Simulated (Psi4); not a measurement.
**C2H3Cl+ (SMILES [CH2][CH+]Cl), step by step**

Wanted: a geometry optimisation (USVWN-RPA/cc-pVDZ), then vibrational wavenumbers, then a single-point energy (UMP2/def2-TZVPP), then the vertical excitations (TDA-SVWN-RPA/cc-pVDZ) of C2H3Cl+. 

The calculation is run with Psi4 1.11.

**1. The molecule**

C2H3Cl+ has 6 atoms, charge +1, and is taken as a doublet. SMILES: `[CH2][CH+]Cl`. The coordinates come from a GFN2-xTB relaxation. This is one conformer, not always the lowest. The run starts from this shape.

Bond lengths: C1–C2 1.367 Å, C2–Cl3 1.667 Å, C1–H4 1.084 Å, C1–H5 1.085 Å, C2–H6 1.089 Å. Angles: C1–C2–Cl3 122.2°, C1–C2–H6 121.4°, Cl3–C2–H6 116.4°, C2–C1–H4 120.4°, C2–C1–H5 122.3°, H4–C1–H5 117.3°.

**2. A geometry optimisation at USVWN-RPA/cc-pVDZ (density fitting) (run 1)**

Contents of job.inp:

```
memory 1600 MB

molecule m {
  1 2
  C
  C 1 1.367349
  Cl 2 1.66715 1 122.16193
  H 1 1.084191 2 120.4401 3 179.49125
  H 1 1.084555 4 117.30202 2 -179.76593
  H 2 1.089472 1 121.39244 4 -0.55705
}

set reference uks
set geom_maxiter 60

opt('svwn/cc-pVDZ')
```

The run is started by

```
$ psi4 job.inp job.out -n 1
```

job.out:

```text
[...]
  Running in c1 symmetry.
[...]
  Nuclear repulsion =   89.877255903582636
[...]
  Multiplicity = 2
[...]
  Nalpha       = 16
  Nbeta        = 15
[...]
    Number of basis functions: 61
[...]
   @DF-UKS iter   1:  -535.68167100240248    6.76647e-01   1.45492e-02 ADIIS/DIIS
[...]
   @DF-UKS iter   7:  -536.22233511731372   -1.19371e-11   7.08144e-09 DIIS
[...]
   @S^2 Observed:                7.511794980E-01
[...]
  @DF-UKS Final Energy:  -536.22233511731372
   => Energetics <=
    Nuclear Repulsion Energy =             89.7289351197325544
    One-Electron Energy =                -908.3539529134518489
    Two-Electron Energy =                 320.5885946026288593
    DFT Exchange-Correlation Energy =     -38.1859119262232767
    Empirical Dispersion Energy =           0.0000000000000000
    VV10 Nonlocal Energy =                  0.0000000000000000
    Total Energy =                       -536.2223351173137189
[...]
  -Total Gradient:
     Atom            X                  Y                   Z
    ------   -----------------  -----------------  -----------------
       1       -0.000090904235     0.000025627361    -0.000035120666
       2       -0.000061188541    -0.000009322423     0.000025551850
       3        0.000012556196    -0.000022722549     0.000000687728
       4        0.000026399312    -0.000006603428     0.000003210372
       5        0.000060079153    -0.000010296709     0.000008632783
       6        0.000052997354     0.000000377521    -0.000002188135
[...]
```

On the terminal:

```text
Optimizer: Optimization complete!
```

It took 22 s on 1 thread of AMD EPYC 7B13 (Zen 3), shared host; peak memory 0.35 GiB.

Step by step:

| step | energy from the first frame kept (eV) | largest force (eV/Å) |
| --- | --- | --- |
| 0 | 0.0000 | 0.9598 |
| 1 | -0.0426 | 0.2092 |
| 2 | -0.0434 | 0.0850 |
| 3 | -0.0436 | 0.0105 |
| 4 | -0.0436 | 0.0052 |

After the run. Bond lengths: C1–C2 1.391 Å, C2–Cl3 1.654 Å, C1–H4 1.106 Å, C1–H5 1.106 Å, C2–H6 1.108 Å. Angles: C1–C2–Cl3 120.8°, C1–C2–H6 123.2°, Cl3–C2–H6 116.0°, C2–C1–H4 119.2°, C2–C1–H5 121.3°, H4–C1–H5 119.5°.

**3. The harmonic vibrations at USVWN-RPA/cc-pVDZ (density fitting) (run 2)**

Contents of input.dat:

```
memory 1600 MB

molecule geom {
  1 2
  C
  C 1 1.390654
  Cl 2 1.654471 1 120.82895
  H 1 1.106415 2 119.23904 3 179.97529
  H 1 1.106385 4 119.49523 2 -179.89866
  H 2 1.107748 1 123.17737 5 179.79664
}

set basis cc-pVDZ
set reference uks
set t 400.0
set rotational_symmetry_number 1

e, wfn = frequencies("svwn", return_wfn=True)
```

The run is started by

```
$ psi4 input.dat output.dat -n 1
```

output.dat:

```text
[...]
  Running in c1 symmetry.
[...]
  Nuclear repulsion =   89.728932971269728
[...]
  Multiplicity = 2
[...]
  Nalpha       = 16
  Nbeta        = 15
[...]
    Number of basis functions: 61
[...]
   @DF-UKS iter   1:  -535.69845420715103    6.42284e-01   1.42448e-02 DIIS/ADIIS
[...]
  -Total Gradient:
     Atom            X                  Y                   Z
    ------   -----------------  -----------------  -----------------
       1       -0.000090827405     0.000025827646    -0.000035494016
       2       -0.000061249116    -0.000008941123     0.000026044301
       3        0.000012565686    -0.000022708840     0.000000702060
       4        0.000026376176    -0.000006785528     0.000003319464
       5        0.000060058929    -0.000010330480     0.000008604877
       6        0.000053014966    -0.000000001883    -0.000002402780
[...]
   @DF-UKS iter  13:  -536.22233511736067   -4.43379e-12   8.08348e-09 DIIS
[...]
   @S^2 Observed:                7.511794984E-01
[...]
  @DF-UKS Final Energy:  -536.22233511736067
   => Energetics <=
    Nuclear Repulsion Energy =             89.7289329712697281
    One-Electron Energy =                -908.3539476304615619
    Two-Electron Energy =                 320.5885915716530690
    DFT Exchange-Correlation Energy =     -38.1859120298218855
    Empirical Dispersion Energy =           0.0000000000000000
    VV10 Nonlocal Energy =                  0.0000000000000000
    Total Energy =                       -536.2223351173606716
[...]
  ==> Harmonic Vibrational Analysis <==
[...]
  Freq [cm^-1]                 239.5272            325.2555            756.6685
[...]
  Freq [cm^-1]                 797.3780            970.7455           1014.0765
[...]
  Freq [cm^-1]                1230.9701           1309.2309           1452.7824
[...]
```

Standard output:

```text
Warning: used thermodynamics relations inappropriate for low-frequency modes: ['239.5272' '325.2555']
```

Wall time 96 s (1 thread of AMD EPYC 7B13 (Zen 3), shared host); peak memory 0.39 GiB.

**4. A single-point energy at UMP2/def2-TZVPP (density fitting, density fitting for correlation) (run 3)**

Contents of calc.in:

```
memory 1600 MB

molecule mol {
  1 2
  C     -0.450566     0.007322    -0.586134
  C      0.270986     0.023798     0.602567
  Cl     1.901915    -0.254252     0.608360
  H     -1.540398     0.196289    -0.559465
  H      0.044651    -0.189188    -1.555789
  H     -0.191541     0.220190     1.589788
  symmetry c1
}

set {
  reference uhf
  num_frozen_docc 7
}

e = energy('mp2/def2-TZVPP')
```

The run is started by

```
$ psi4 -i calc.in -o calc.out -n 1
```

calc.out:

```text
[...]
  Running in c1 symmetry.
[...]
  Nuclear repulsion =   89.728928301154554
[...]
  Multiplicity = 2
[...]
  Nalpha       = 16
  Nbeta        = 15
[...]
    Number of basis functions: 146
[...]
   @DF-UHF iter   1:  -536.60199191377853   -1.51620e-01   1.96435e-03 ADIIS/DIIS
[...]
   @DF-UHF iter  17:  -536.67538362264440   -8.86757e-12   6.24320e-09 DIIS
[...]
   @S^2 Observed:                7.643472623E-01
[...]
  @DF-UHF Final Energy:  -536.67538362264440
   => Energetics <=
    Nuclear Repulsion Energy =             89.7289283011545535
    One-Electron Energy =                -908.3034835207496371
    Two-Electron Energy =                 281.8991715969507936
    Total Energy =                       -536.6753836226444037
  UHF NO Occupations:
  HONO-2 :   14  A 1.9985893
  HONO-1 :   15  A 1.9954151
[...]
 Multipole Moments:
 ------------------------------------------------------------------------------------
     Multipole            Electronic (a.u.)      Nuclear  (a.u.)        Total (a.u.)
 ------------------------------------------------------------------------------------
 L = 1.  Multiply by 2.5417464519 to convert [e a0] to [Debye]
 Dipole X            :          3.5802844           -5.2400286           -1.6597442
 Dipole Y            :         -0.4648696            0.6994552            0.2345856
 Dipole Z            :          1.2667449           -1.6903275           -0.4235825
 Magnitude           :                                                    1.7289313
[...]
```

Wall time 4.5 s (1 thread of AMD EPYC 7B13 (Zen 3), shared host); peak memory 0.26 GiB.

**5. The vertical excitations at TDA-SVWN-RPA/cc-pVDZ (density fitting, save jk yes) (run 4)**

Contents of calc.inp:

```
memory 1600 MB

molecule m {
  1 2
  C     -0.450566     0.007322    -0.586134
  C      0.270986     0.023798     0.602567
  Cl     1.901915    -0.254252     0.608360
  H     -1.540398     0.196289    -0.559465
  H      0.044651    -0.189188    -1.555789
  H     -0.191541     0.220190     1.589788
  symmetry c1
}

set globals {
  basis cc-pVDZ
  reference uks
  save_jk true
}

from psi4.driver.procrouting.response.scf_response import tdscf_excitations
E, wfn = energy('svwn', return_wfn=True)
states = tdscf_excitations(wfn, states=4, tda=True)
print_variables()
```

The run is started by

```
$ psi4 calc.inp calc.out -n 1
```

calc.out:

```text
[...]
  Running in c1 symmetry.
[...]
  Nuclear repulsion =   89.728928301154554
[...]
  Multiplicity = 2
[...]
  Nalpha       = 16
  Nbeta        = 15
[...]
    Number of basis functions: 61
[...]
   @DF-UKS iter   1:  -535.69845407338414    6.42284e-01   1.42448e-02 ADIIS/DIIS
[...]
   @DF-UKS iter  10:  -536.22233511522506   -3.81558e-08   9.31628e-07 DIIS
[...]
   @S^2 Observed:                7.511794453E-01
[...]
  @DF-UKS Final Energy:  -536.22233511522506
   => Energetics <=
    Nuclear Repulsion Energy =             89.7289283011545535
    One-Electron Energy =                -908.3537120599207810
    Two-Electron Energy =                 320.5883480361170541
    DFT Exchange-Correlation Energy =     -38.1858993925759336
    Empirical Dispersion Energy =           0.0000000000000000
    VV10 Nonlocal Energy =                  0.0000000000000000
    Total Energy =                       -536.2223351152250643
[...]
 Multipole Moments:
 ------------------------------------------------------------------------------------
     Multipole            Electronic (a.u.)      Nuclear  (a.u.)        Total (a.u.)
 ------------------------------------------------------------------------------------
 L = 1.  Multiply by 2.5417464519 to convert [e a0] to [Debye]
 Dipole X            :          3.9421830           -5.2400286           -1.2978456
 Dipole Y            :         -0.5230288            0.6994552            0.1764264
 Dipole Z            :          1.2974698           -1.6903275           -0.3928577
 Magnitude           :                                                    1.3674307
[...]
                                    Excitation Energy         Total Energy        Oscillator Strength             Rotatory Strength
[...]
Excited State    1 (1 A):   0.04731 au   963.02 nm f = 0.0000
[...]
```

Run time: 15 s. Hardware: 1 thread of AMD EPYC 7B13 (Zen 3), shared host; peak memory 0.31 GiB.

The roots found:

| excited state | energy (eV) | strength | label |
| --- | --- | --- | --- |
| 1 | 1.287 | 0.0000 | A 1 |
| 2 | 3.101 | 0.0000 | A 1 |
| 3 | 4.021 | 0.0367 | A 1 |
| 4 | 4.936 | 0.0019 | A 1 |

**6. Outcome**

| quantity | value |
| --- | --- |
| run 1, USVWN-RPA/cc-pVDZ: total energy at the end | -536.22234 Eh |
| run 1, USVWN-RPA/cc-pVDZ: HOMO energy (highest over α and β) | -14.62 eV |
| run 1, USVWN-RPA/cc-pVDZ: LUMO energy (lowest over α and β) | -13.80 eV |
| run 1, USVWN-RPA/cc-pVDZ: ⟨S²⟩ | 0.751 |
| run 2, USVWN-RPA/cc-pVDZ: lowest harmonic wavenumber | 240 cm⁻¹ |
| run 2, USVWN-RPA/cc-pVDZ: highest harmonic wavenumber | 3184 cm⁻¹ |
| run 2, USVWN-RPA/cc-pVDZ: zero-point energy | 104.3 kJ/mol |
| run 2, USVWN-RPA/cc-pVDZ: ideal-gas entropy at 400 K (symmetry number 1 as used) | 70.6 cal/(mol K) |
| run 3, UMP2/def2-TZVPP: total energy | -537.14281 Eh |
| run 3, UMP2/def2-TZVPP: HOMO energy (Hartree–Fock orbitals) (highest over α and β) | -18.23 eV |
| run 3, UMP2/def2-TZVPP: LUMO energy (Hartree–Fock orbitals) (lowest over α and β) | -7.31 eV |
| run 3, UMP2/def2-TZVPP: correlation energy (7 core orbitals frozen) | -467.4 mEh |
| run 3, UMP2/def2-TZVPP: ⟨S²⟩ of the reference determinant | 0.764 |
| run 4, TDA-SVWN-RPA/cc-pVDZ: ground-state or mean-field energy | -536.22234 Eh |
| run 4, TDA-SVWN-RPA/cc-pVDZ: HOMO energy (SVWN-RPA Kohn–Sham orbitals) (highest over α and β) | -14.62 eV |
| run 4, TDA-SVWN-RPA/cc-pVDZ: LUMO energy (SVWN-RPA Kohn–Sham orbitals) (lowest over α and β) | -13.80 eV |
| run 4, TDA-SVWN-RPA/cc-pVDZ: ⟨S²⟩ of the reference determinant | 0.751 |
| run 4, TDA-SVWN-RPA/cc-pVDZ: lowest excitation energy | 1.29 eV |

The optimisation (run 1, USVWN-RPA/cc-pVDZ) took 5 steps and changed the energy by -0.044 eV. All 12 modes (run 2, USVWN-RPA/cc-pVDZ) are real, so the shape is a minimum at this level. The brightest of the 4 transitions from the ground state lies at 4.02 eV (308 nm, f = 0.037); the lowest, at 1.29 eV, has f = 0.000.
